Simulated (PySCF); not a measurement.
# C4H6 (SMILES CC#CC) at MP2/6-31G(d) (spherical functions)

What is the vertical ionisation energy of C4H6 at MP2/6-31G* (spherical functions)? 

The results are computed with PySCF 2.14.0.

**1. Starting point**

C4H6 has 10 atoms, charge 0, and is taken as a singlet. SMILES: `CC#CC`. Geometry: relaxed at PBE0-D4/def2-TZVP.

Bond lengths: C1–C2 1.451 Å, C2–C3 1.202 Å, C3–C4 1.451 Å, C1–H5 1.093 Å, C1–H6 1.093 Å, C1–H7 1.093 Å, C4–H8 1.093 Å, C4–H9 1.093 Å, C4–H10 1.093 Å. Some angles: C1–C2–C3 180.0°, C2–C3–C4 180.0°, C2–C1–H5 111.1°, C2–C1–H6 111.1°, C2–C1–H7 111.1°, C3–C4–H8 111.1°, C3–C4–H9 111.1°, C3–C4–H10 111.1°, H5–C1–H6 107.8°, H5–C1–H7 107.8°.

**2. The energy at MP2/6-31G(d) (spherical functions)**

Input file input.xyz:

```xyz
10
C4H6
C     -0.988400     1.211300    -1.318100
C     -0.283900     0.351000    -0.385600
C      0.299800    -0.361500     0.386500
C      1.005100    -1.221500     1.318700
H     -1.555600     0.623200    -2.044200
H     -1.691300     1.865400    -0.795800
H     -0.291300     1.844700    -1.872600
H      2.083000    -1.195200     1.139600
H      0.830200    -0.909200     2.351500
H      0.675500    -2.259300     1.223000
```

Input file job.py:

```python
# CC#CC
from pyscf import gto, scf, mp

mol = gto.Mole()
mol.atom = 'input.xyz'
mol.max_memory = 1860
mol.verbose = 4
mol.basis = '6-31g*'
mol.build()

myscf = scf.RHF(mol)
myscf.conv_tol = 1e-10
myscf.kernel()
if not myscf.converged:
    myscf = myscf.newton().run(myscf.mo_coeff, myscf.mo_occ)

pt = mp.MP2(myscf, frozen=4).run()
etot = pt.e_tot
print('Final energy', etot)
```

Started as:

```bash
OMP_NUM_THREADS=1 python job.py
```

Standard output:

```text
PySCF version 2.14.0

[... 62 lines left out ...]
converged SCF energy = -154.907463653694
[... 1 line left out ...]
******** <class 'pyscf.mp.mp2.RMP2'> ********
nocc = 11, nmo = 64
frozen orbitals 4
E(RMP2) = -155.409125532122  E_corr = -0.501661878428113
E(SCS-RMP2) = -155.40393381284  E_corr = -0.496470159146418
E_corr(same-spin) = -0.121758571116136
E_corr(oppo-spin) = -0.379903307311977
Final energy -155.40912553212164
```

Wall time 1.4 s (1 thread of Arm Neoverse V1, shared host); peak memory 0.15 GiB.

**3. The doublet cation, same level**

Input file geometry.xyz:

```xyz
10
C4H6
C     -0.988400     1.211300    -1.318100
C     -0.283900     0.351000    -0.385600
C      0.299800    -0.361500     0.386500
C      1.005100    -1.221500     1.318700
H     -1.555600     0.623200    -2.044200
H     -1.691300     1.865400    -0.795800
H     -0.291300     1.844700    -1.872600
H      2.083000    -1.195200     1.139600
H      0.830200    -0.909200     2.351500
H      0.675500    -2.259300     1.223000
```

Input file input.py:

```python
from pyscf import gto, mp

system = gto.M(
    atom='geometry.xyz',
    verbose=3,
    basis='6-31g*',
    charge=1,
    max_memory=1860,
    spin=1,
)

mf = system.UHF()
mf.conv_tol = 1e-10
mf.kernel()
if not mf.converged:
    mf = mf.newton().run(mf.mo_coeff, mf.mo_occ)

pt = mp.MP2(mf, frozen=4).run()
e_final = pt.e_tot
print(f'total energy: {e_final:.8f} hartree')
```

Started as:

```bash
OMP_NUM_THREADS=1 python input.py
```

Standard output:

```text
converged SCF energy = -154.603475981315  <S^2> = 0.75436226  2S+1 = 2.0043575
E(UMP2) = -155.059047664144  E_corr = -0.455571682828974
E(SCS-UMP2) = -155.055922323225  E_corr = -0.45244634190972
total energy: -155.05904766 hartree
```

Wall time 1.9 s (1 thread of Arm Neoverse V1, shared host); peak memory 0.15 GiB.

**4. Summary of results**

At MP2/6-31G* (spherical functions), 4 core orbitals frozen:

| quantity | value |
| --- | --- |
| singlet C4H6: total energy | -155.40913 Eh |
| singlet C4H6: dipole moment (Hartree–Fock density) | 0.00 D |
| singlet C4H6: HOMO energy (Hartree–Fock orbitals) | -9.68 eV |
| singlet C4H6: LUMO energy (Hartree–Fock orbitals) | 6.13 eV |
| singlet C4H6: HOMO–LUMO gap (Hartree–Fock orbitals) | 15.81 eV |
| singlet C4H6: correlation energy (4 core orbitals frozen) | -501.7 mEh |
| doublet cation: total energy | -155.05905 Eh |
| doublet cation: HOMO energy (Hartree–Fock orbitals) (highest over α and β) | -17.50 eV |
| doublet cation: LUMO energy (Hartree–Fock orbitals) (lowest over α and β) | -6.90 eV |
| doublet cation: correlation energy (4 core orbitals frozen) | -455.6 mEh |
| doublet cation: ⟨S²⟩ of the reference determinant | 0.754 |
| vertical ionisation energy (to the doublet cation) | 9.526 eV |

**Reading.** The vertical ionisation energy comes to 9.53 eV (220 kcal/mol).
